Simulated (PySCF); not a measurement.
## 1-fluoropropane (SMILES CCCF)

Cartesian coordinates in Å; atom numbers follow the order of the lines, from 1:
```xyz
11

C    -1.211   -0.010    0.473
C    -0.003   -0.535   -0.286
C     1.149    0.434   -0.226
F     2.238   -0.062   -0.922
H    -0.983    0.139    1.532
H    -2.046   -0.709    0.411
H    -1.550    0.947    0.069
H     0.321   -1.494    0.129
H    -0.260   -0.712   -1.335
H     1.468    0.609    0.807
H     0.880    1.396   -0.676
```

Level of theory: PySCF, quadratic response CAM-B3LYP/def2-TZVPD first hyperpolarisability, Taylor convention, gas phase. Geometry: PBE0-D3(BJ)/def2-TZVP.

What is the first hyperpolarisability, and how does it disperse?

In au, Taylor convention; the vector part is βᵢ = ⅓ Σⱼ (βᵢⱼⱼ + βⱼᵢⱼ + βⱼⱼᵢ); β∥ is 3/5 of the vector part along the dipole, the dipole points from − to +:
```csv
process,λ (nm),β vector norm,β∥,β HRS,depolarisation ratio
"static β(0;0,0)",∞,91.3,-53.9,33.8,8.23
"second harmonic β(−2ω;ω,ω)",1907,93.2,-55.0,34.5,8.22
"Pockels β(−ω;ω,0)",1907,91.9,-54.2,–,–
"second harmonic β(−2ω;ω,ω)",1064,97.6,-57.5,36.2,8.19
"Pockels β(−ω;ω,0)",1064,93.3,-55.0,–,–
```

Which lowest excitations, dipole and polarisabilities go with it?

S1 8.71 eV (f = 0.009); S2 8.82 eV (f = 0.007); S3 9.03 eV (f = 0.000); dipole 2.03 D; isotropic α 40.7 au static, 40.8 au at 1907 nm, 40.9 au at 1064 nm, 41.0 au at 953.5 nm, 41.7 au at 532 nm.

Cost: the PySCF run behind this (11 atoms in its input) took 20 s of wall time on one thread of Intel Xeon 6975P-C, with a peak memory of 0.77 GiB. The host was shared with other jobs, which can slow a run.
